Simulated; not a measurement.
Basis-set extrapolation for C3H8OS, SMILES `COCCS` (PBE0-D4/def2-TZVP geometry, frozen core). Multiplicity 1, RHF reference.

```csv
,def2-TZVPP,def2-QZVPP
HF,-590.723349,-590.744017
MP2 correlation,-0.939574,-1.007620
CCSD(T) correlation,-1.032402,not run
```

Energies in hartree. Use E(X) = E(∞) + A·exp(−7.88·√X) for Hartree–Fock and E(X) = E(∞) + B·X^(−2.97) for correlation, with X = 3 and 4, and add CCSD(T) minus MP2 of the smaller set to the MP2 limit.

Problem. What is the CCSD(T) energy at the basis-set limit?

Solution. HF limit: -590.744017 + (-0.020668) × 0.13774 = -590.74686. MP2 limit: -1.007620 + (-0.068046) × 0.74074 = -1.05802. Higher-order term: -1.032402 − (-0.939574) = -0.09283. Total: -591.89771 hartree, 372.7 kJ/mol below CCSD(T)/def2-TZVPP.

Wall times of runs on this molecule (13 atoms): PBE0-D4/def2-TZVPP single point, 2.8 s; CCSD(T)/def2-TZVPP single point, 2.1 min. They ran on 4 threads of Intel Xeon at 2.6 GHz. The hosts were shared, and the program was a development build.
